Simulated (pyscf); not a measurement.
One four-centre exchange on the singlet surface with elements of a group swapped. ωB97M-D3(BJ)/def2-TZVP, kcal/mol, from the separated reactants. Structures and frequencies: ωB97X-D3(BJ)/def2-SVP in PySCF.

| step | barrier | reaction energy | imaginary mode (i cm⁻¹) |
|---|---|---|---|
| H₂N–SiH₂–Cl + HCl -> H₂N–SiH(Cl)–Cl + H₂ | 32.3 | -19.6 | 951 |
| H₂N–SiH₂–F + HCl → H₂N–SiH(F)–Cl + H₂ | … | … | 827 |

Complete the blanks.


- H₂N–SiH₂–F + HCl → H₂N–SiH(F)–Cl + H₂, barrier: 25.6
- H₂N–SiH₂–F + HCl → H₂N–SiH(F)–Cl + H₂, reaction energy: -20.9

Row 1: On the reactant side the descent ends in a complex, 4.8 kcal/mol under the separated species and 36.0 kcal/mol under the saddle at ωB97X-D3(BJ)/def2-TZVP. Row 2: On the reactant side the descent ends in a complex (not fully relaxed), 5.6 kcal/mol under the separated species and 30.2 kcal/mol under the saddle at ωB97X-D3(BJ)/def2-TZVP. Each row is the saddle that its search found.
